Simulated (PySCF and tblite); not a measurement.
The numbers below are computed, except where a source is named.
Stationary points of C$_{4}$H$_{6}$O$_{2}$ at GFN2-xTB, in Å:

Structure A

```
 1 C    -0.949    0.908   -0.269
 2 C    -0.457   -0.503   -0.167
 3 O    -1.343   -1.482   -0.511
 4 C     0.769   -0.835    0.226
 5 C     1.831    0.122    0.600
 6 O     2.074    0.509    1.708
 7 H    -0.169    1.607    0.019
 8 H    -1.805    1.057    0.390
 9 H    -1.261    1.128   -1.291
10 H    -2.193   -1.089   -0.736
11 H     1.048   -1.877    0.291
12 H     2.454    0.455   -0.262
```

Structure B

```
 1 C    -0.925    0.914   -0.469
 2 C    -0.451   -0.463   -0.134
 3 O    -1.336   -1.457   -0.371
 4 C     0.748   -0.803    0.376
 5 C     1.833    0.090    0.703
 6 O     2.892   -0.260    1.169
 7 H    -0.167    1.663   -0.271
 8 H    -1.811    1.153    0.122
 9 H    -1.196    0.964   -1.524
10 H    -2.160   -1.108   -0.733
11 H     0.930   -1.852    0.566
12 H     1.648    1.164    0.500
```

Structure C

```
 1 C    -1.017    0.907   -0.104
 2 C    -0.446   -0.465   -0.211
 3 O    -1.285   -1.437   -0.624
 4 C     0.831   -0.804    0.070
 5 C     1.865    0.097    0.520
 6 O     1.776    1.289    0.724
 7 H    -0.256    1.606    0.228
 8 H    -1.843    0.911    0.609
 9 H    -1.400    1.228   -1.074
10 H    -2.166   -1.078   -0.793
11 H     1.109   -1.839   -0.052
12 H     2.833   -0.416    0.681
```

Level: PBE0/pcSseg-1 + D3(BJ) on GFN2-xTB stationary points, with GFN2-xTB thermal terms.

Which structure is a saddle point, and along which motion?

A: one imaginary mode (219i cm⁻¹ at GFN2-xTB, mostly on H12, O6, C5), along the rotation about the C4–C5 bond (torsion C2–C4–C5–O6 from 0° to 179°, rising).

Give their symmetry and energies above the lowest.

A C1, 13.1 kcal/mol; B Cs, 2.1 kcal/mol; C Cs, 0.0 kcal/mol.

Time and hardware: the run behind this (12 atoms in its input) took 32 s (wall time) on one thread of Arm Neoverse V2, with a peak memory of 0.66 GiB. The host was shared with other jobs.
